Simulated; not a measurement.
Program: an electronic-structure code.

Input:

```yaml
crystal:
  periodic: [false, false, false]
  atoms:
    - { symbol: C, position_ang: [-0.866464, 0.879895, -0.943751] }
    - { symbol: S, position_ang: [-0.013827, -0.514395, -0.948952] }
    - { symbol: C, position_ang: [0.694694, -0.71828, 0.732997] }
    - { symbol: H, position_ang: [-1.368116, 1.161969, -1.887655] }
    - { symbol: H, position_ang: [-0.962204, 1.538411, -0.061527] }
    - { symbol: H, position_ang: [0.433635, 0.135679, 1.383366] }
    - { symbol: H, position_ang: [1.791184, -0.810557, 0.59821] }
    - { symbol: H, position_ang: [0.291098, -1.672723, 1.127301] }
total_charge: 1
basis:
  gaussian: { orbitals: def2-SVP }
hamiltonian:
  xc: blyp
neb:
  order_check: false
  images: 0
  f_tol: 0.03
  max_iterations: 8
  final_atoms:
    - { symbol: C, position_ang: [-1.23653758, 1.56667209, -0.83168819] }
    - { symbol: S, position_ang: [-0.34962382, 0.20890088, -0.63432115] }
    - { symbol: C, position_ang: [0.67633571, -0.74857578, 0.63705419] }
    - { symbol: H, position_ang: [-0.3341189, -0.51381658, -1.79840163] }
    - { symbol: H, position_ang: [-1.27356167, 2.18178287, 0.0997972] }
    - { symbol: H, position_ang: [0.64654915, -0.13911403, 1.55924877] }
    - { symbol: H, position_ang: [1.69531916, -0.82703629, 0.21050206] }
    - { symbol: H, position_ang: [0.17563795, -1.72881416, 0.75779776] }
  initial_path:
    images:
      - { positions_ang: [[-0.866464, 0.879895, -0.943751], [-0.013827, -0.514395, -0.948952], [0.694694, -0.71828, 0.732997], [-1.368116, 1.161969, -1.887655], [-0.962204, 1.538411, -0.061527], [0.433635, 0.135679, 1.383366], [1.791184, -0.810557, 0.59821], [0.291098, -1.672723, 1.127301]] }
      - { positions_ang: [[-0.90747473, 0.94928865, -0.83983791], [-0.03549878, -0.41056659, -0.95083678], [0.68194444, -0.69450695, 0.69679371], [-1.22501764, 0.94298268, -1.98690944], [-1.00208684, 1.53745922, 0.07477728], [0.48887822, 0.14636461, 1.36877009], [1.75899795, -0.84782294, 0.54798727], [0.24025738, -1.62319968, 1.08924479]] }
      - { positions_ang: [[-0.94848545, 1.0186823, -0.73592483], [-0.05717056, -0.30673818, -0.95272156], [0.66919488, -0.67073389, 0.66059041], [-1.08191928, 0.72399637, -2.08616387], [-1.04196968, 1.53650743, 0.21108156], [0.54412143, 0.15705021, 1.35417417], [1.7268119, -0.88508889, 0.49776454], [0.18941676, -1.57367636, 1.05118858]] }
      - { positions_ang: [[-0.98949618, 1.08807595, -0.63201174], [-0.07884234, -0.20290977, -0.95460635], [0.65644532, -0.64696084, 0.62438712], [-0.93882092, 0.50501005, -2.18541831], [-1.08185252, 1.53555565, 0.34738584], [0.59936465, 0.16773582, 1.33957826], [1.69462584, -0.92235483, 0.44754181], [0.13857614, -1.52415304, 1.01313236]] }
      - { positions_ang: [[-1.07184331, 1.247608, -0.69857056], [-0.16910284, -0.06563955, -0.84784461], [0.66307545, -0.68083249, 0.62860948], [-0.73725358, 0.16540118, -2.05641275], [-1.14575557, 1.75096472, 0.26485629], [0.61509282, 0.06545254, 1.41280176], [1.69485695, -0.89058198, 0.36852856], [0.15093008, -1.59237341, 0.92802083]] }
      - { positions_ang: [[-1.15419045, 1.40714004, -0.76512938], [-0.25936333, 0.07163067, -0.74108288], [0.66970558, -0.71470414, 0.63283183], [-0.53568624, -0.1742077, -1.92740719], [-1.20965862, 1.9663738, 0.18232674], [0.63082098, -0.03683075, 1.48602527], [1.69508806, -0.85880914, 0.28951531], [0.16328401, -1.66059379, 0.8429093]] }
      - { positions_ang: [[-1.23653758, 1.56667209, -0.83168819], [-0.34962382, 0.20890088, -0.63432115], [0.67633571, -0.74857578, 0.63705419], [-0.3341189, -0.51381658, -1.79840163], [-1.27356167, 2.18178287, 0.0997972], [0.64654915, -0.13911403, 1.55924877], [1.69531916, -0.82703629, 0.21050206], [0.17563795, -1.72881416, 0.75779776]] }
```

Run as:

```bash
$ dft run input.yaml --threads 1 --pin off --max-ram 2048MiB --backend cpu --events-out ev --progress --plain --runs-dir out
```

Question: What happens when this is run?

Answer: The input was rejected before any iteration.

```
Error: 2 input errors — fix all and re-run
  1. invalid value for `neb.images`: must be ≥ 1; got 0
  2. invalid value for `neb.initial_path`: its number of entries is 7 where neb.images is 0 — a listed band holds both endpoints and every movable image in path order, neb.images + 2 = 2 entries, and is never re-spaced: set neb.images to 5, or list 2 entries
```

Timing: the BLYP/def2-SVP path search behind this (8 atoms in its input) lasted 0.05 s of wall time on one thread of Intel Xeon at 2.7 GHz. The host was shared with other jobs. The program was a development build.
